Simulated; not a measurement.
Input file:

```yaml
crystal:
  periodic: [false, false, false]
  atoms:
    - {symbol: As, position_ang: [1.559297, 0.013995, 1.121503]}
    - {symbol: H, position_ang: [1.259297, 0.013995, 0.821503]}
    - {symbol: H, position_ang: [-0.648855, 1.086822, 0.811601]}
    - {symbol: H, position_ang: [-0.623856, -1.102121, 0.810570]}
basis:
  gaussian: {orbitals: 6-31G}
hamiltonian: {pseudopotentials: {relativity: none}}
correlation: {method: sc_nevpt2, electrons: valence, active_space: {window: {electrons: 2, orbitals: 3}}}
scf: {lower_state_search: off}
```

```sh
$ dft run in.yaml --threads 1 --pin off --events-out ev --progress --plain --max-ram 2393MiB
```

(1) One thing in this input was set wrong on purpose, beside settings that are merely unusual. What is the gravest fault, and what does the program do?

Results:

(1) Atoms on top of each other. How the run ends: converged.
```
these checks for a lower state are left out or cut short: stability, starts, cluster_reference, orbital_swaps, neighbouring_geometries, increment
349 factors; integrals over basis functions are off by at most 3.6e-4 eV
mean field evaluation 1: about -60696.1093 eV, gradient 1.4e1 eV
mean field evaluation 2: about -60696.1450 eV, gradient 1.4e1 eV
mean field evaluation 4: about -60697.2611 eV, gradient 2.5e0 eV
mean field evaluation 8: about -60697.3768 eV, gradient 5.4e-1 eV
mean field -60697.39319932 eV, -2230.5880579044 hartree, gradient 3.8e-6 eV, S^2 0.000000; 0 other end points of the search recorded, 0 dependent functions left out
reference -60697.39319932 eV, -2230.5880579044 hartree; 18, 18 occupied and 17, 17 virtual orbitals, 349 factors
state -60699.18270643 eV, -2230.6538210775 hartree
state -60699.18270643 eV, -2230.6538210775 hartree; corrected -60705.03586153 eV, -2230.8689205599 hartree
Total energy: -60705.03586153 eV, -2230.8689205599 hartree
Checks for a lower state left out: stability, starts, cluster_reference, orbital_swaps, neighbouring_geometries, increment
```

The calculation behind this (4 atoms in its input) took 0.79 s of wall time on one thread of Arm Neoverse V1. The host was shared with other jobs. The program was a development build.
